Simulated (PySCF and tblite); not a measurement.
The numbers below are computed, except where a source is named.
C₄H₈, numbered as in [CH2:1]=[CH:2][CH2:3][CH3:4]. The same 2 conformers on PBE0-D3(BJ)/def2-SVP geometries, with only the solvent of the single-point energies changed (functional PBE0, basis set def2-TZVP, D3(BJ) where defined; PySCF).

Torsions listed: C1–C2–C3–C4. Of a mirror pair one member is shown.

```tsv
conformer	shape	symmetry	dipole D
1	-120°	C1 (pair)	0.41
2	0°	Cs	0.51
```

Energies (kcal/mol) above conformer 1 and its weight at 298.15 K (thermal terms from GFN2-xTB):

```json
{"solvent": "gas phase", "E(2) − E(1)": "-0.08", "weight of 1 (%)": "70", "dipole of 1 (D)": "0.41", "of 2": "0.51"}
{"solvent": "cyclohexane", "E(2) − E(1)": "-0.09", "weight of 1 (%)": "70", "dipole of 1 (D)": "0.48", "of 2": "0.58"}
{"solvent": "chloroform", "E(2) − E(1)": "-0.08", "weight of 1 (%)": "70", "dipole of 1 (D)": "0.54", "of 2": "0.65"}
{"solvent": "acetone", "E(2) − E(1)": "-0.07", "weight of 1 (%)": "71", "dipole of 1 (D)": "0.58", "of 2": "0.70"}
{"solvent": "water", "E(2) − E(1)": "?", "weight of 1 (%)": "?", "dipole of 1 (D)": "?", "of 2": "?"}
```

What does water give?

E(2) − E(1) = -0.06 kcal/mol, weight of conformer 1 71 %, dipoles 0.59 and 0.71 D.

How much does the choice of solvent matter?

The widest range is that of E(2) − E(1), which runs from -0.09 (cyclohexane) to -0.06 kcal/mol (water), a spread of 0.02, against RT = 0.59.

Run times: 5 timed runs behind this (inputs of 12 atoms) took 20 to 23 s of wall time each (median 21 s), on one thread of Arm Neoverse V1. The hosts were shared with other jobs.
